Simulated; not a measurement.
Input file:

```yaml
crystal:
  periodic: [false, false, false]
  atoms:
    - {symbol: Ge, position_ang: [0.084376, 0.005225, 2.100090]}
    - {symbol: P, position_ang: [-0.080498, 0.013599, -0.069856]}
    - {symbol: P, position_ang: [-0.003878, -0.018825, -2.030234]}
basis:
  gaussian: {orbitals: cc-pVDZ}
magnetization: {spin_polarized: false, initial_magnetization: 2}
correlation: {method: bccd_t, electrons: outside_noble_gas}
```

```sh
$ dft run in.yaml --threads 1 --pin off --events-out ev --progress --plain --max-ram 2393MiB
```

Log:

```
715 factors; integrals over basis functions are off by at most 7.3e-4 eV
mean field evaluation 1: about -75013.8316 eV, gradient 1.0e1 eV
mean field evaluation 2: about -75014.0439 eV, gradient 1.0e1 eV
mean field evaluation 4: about -75014.8184 eV, gradient 2.4e0 eV
mean field evaluation 8: about -75014.8602 eV, gradient 3.4e-1 eV
mean field evaluation 16: about -75014.6812 eV, gradient 2.0e0 eV
mean field evaluation 32: about -75014.5967 eV, gradient 9.9e-1 eV
mean field evaluation 64: about -75014.8488 eV, gradient 1.9e-2 eV
mean field evaluation 96: about -75014.8546 eV, gradient 1.3e-1 eV
mean field evaluation 128: about -75014.8878 eV, gradient 9.1e-4 eV
mean field evaluation 160: about -75012.8268 eV, gradient 1.4e-5 eV
...
mean field -75014.88777723 eV, -2756.7462788961 hartree, gradient 2.3e-6 eV, S^2 2.000000; 21 other end points of the search recorded, 0 dependent functions left out
...
determinant -75014.88777723 eV, -2756.7462788961 hartree, with singles and doubles -75023.95144253 eV, -2757.0793624524 hartree
determinant -75014.87677415 eV, -2756.7458745401 hartree, with singles and doubles -75023.94936257 eV, -2757.0792860150 hartree
determinant -75014.87604598 eV, -2756.7458477805 hartree, with singles and doubles -75023.95007482 eV, -2757.0793121900 hartree
determinant -75013.09293292 eV, -2756.6803195843 hartree, with singles and doubles -75021.63196752 eV, -2756.9941233180 hartree
determinant -75013.03240701 eV, -2756.6780952981 hartree, with singles and doubles -75021.56602940 eV, -2756.9917001367 hartree
determinant -75012.82681086 eV, -2756.6705397788 hartree, with singles and doubles -75021.25726821 eV, -2756.9803533720 hartree
determinant -75012.82679394 eV, -2756.6705391570 hartree, with singles and doubles -75021.25724836 eV, -2756.9803526427 hartree
determinant -75012.82330791 eV, -2756.6704110479 hartree, with singles and doubles -75021.25408480 eV, -2756.9802363841 hartree
determinant -75012.82329096 eV, -2756.6704104251 hartree, with singles and doubles -75021.25406979 eV, -2756.9802358326 hartree
determinant -75011.84102421 eV, -2756.6343127879 hartree, with singles and doubles -75021.15352969 eV, -2756.9765410520 hartree
determinant -75011.67736849 eV, -2756.6282985509 hartree, with singles and doubles -75021.04716265 eV, -2756.9726321352 hartree
determinant -75011.66432174 eV, -2756.6278190917 hartree, with singles and doubles -75021.03793037 eV, -2756.9722928554 hartree
determinant -75011.59813669 eV, -2756.6253868362 hartree, with singles and doubles -75020.73603011 eV, -2756.9611982252 hartree
determinant -75014.88777723 eV, -2756.7462788961 hartree, with singles and doubles -75023.95290261 eV, -2757.0794161092 hartree
determinant -75014.87677415 eV, -2756.7458745401 hartree, with singles and doubles -75023.95105670 eV, -2757.0793482734 hartree
determinant -75014.87604598 eV, -2756.7458477805 hartree, with singles and doubles -75023.95148824 eV, -2757.0793641319 hartree
...
unrestricted determinant -75015.89177596 eV, -2756.7831751688 hartree, S^2 2.5286
24 core orbitals not correlated: weight in the atoms' cores, before any rotation towards them, 0.999 or more for the frozen orbitals, at most 0.000 for the correlated occupied ones
reference -75014.87677415 eV, -2756.7458745401 hartree; 8, 6 occupied and 31, 33 virtual orbitals, 715 factors
second order -8.35771364 eV of doubles, -0.18144967 eV of singles
...
cycle   3  -9.09911213 eV  change   -2.3e-3 eV  update   9.3e-3
cycle   4  -9.09072514 eV  change    8.4e-3 eV  update   5.8e-3
cycle   5  -9.09426750 eV  change   -3.5e-3 eV  update   3.0e-3
cycle   6  -9.09390909 eV  change    3.6e-4 eV  update   1.3e-3
cycle   7  -9.09350440 eV  change    4.0e-4 eV  update   7.9e-4
cycle   8  -9.09369809 eV  change   -1.9e-4 eV  update   4.7e-4
cycle   9  -9.09338612 eV  change    3.1e-4 eV  update   2.1e-4
cycle  10  -9.09345510 eV  change   -6.9e-5 eV  update   7.4e-5
cycle  11  -9.09348208 eV  change   -2.7e-5 eV  update   2.5e-5
cycle  12  -9.09348177 eV  change    3.1e-7 eV  update   1.2e-5
perturbative correction -0.53843094 eV, -0.0197869721 hartree
Total energy: -75024.50868685 eV, -2757.0998408034 hartree
```

The singles that turn the determinant into the Brueckner one have T1 = 0.057.

Ran on 1 thread of Arm Neoverse V1, shared host: 87 s wall, 0.19 GiB peak host memory.
